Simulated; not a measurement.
# TaNO (P2₁/c, No. 14)

These are LDA (plane waves, PAW) values and carry that method's errors.

Run with plane-wave cutoff 520 eV, 8×8×8 k mesh, Fermi–Dirac smearing 0.01 eV, scalar-relativistic PAW data made under PBE.

Cell (relaxed at this level):

```
CELL_PARAMETERS angstrom
      4.91734     0.00000    -0.01522
      0.00000     4.99129     0.00000
     -0.86764     0.00000     5.06441
ATOMIC_POSITIONS crystal
  Ta 0.29416 0.45382 0.71539
  Ta 0.70584 0.54618 0.28461
  Ta 0.70584 0.95382 0.78461
  Ta 0.29416 0.04618 0.21539
  N  0.44064 0.74409 0.98093
  N  0.55936 0.25591 0.01907
  N  0.55936 0.24409 0.51907
  N  0.44064 0.75591 0.48093
  O  0.06244 0.32700 0.34618
  O  0.93756 0.67300 0.65382
  O  0.93756 0.82700 0.15382
  O  0.06244 0.17300 0.84618
```

band gap: 1.84 eV
smallest direct gap on the k points sampled: 2.09 eV

Spin–orbit coupling is not included.
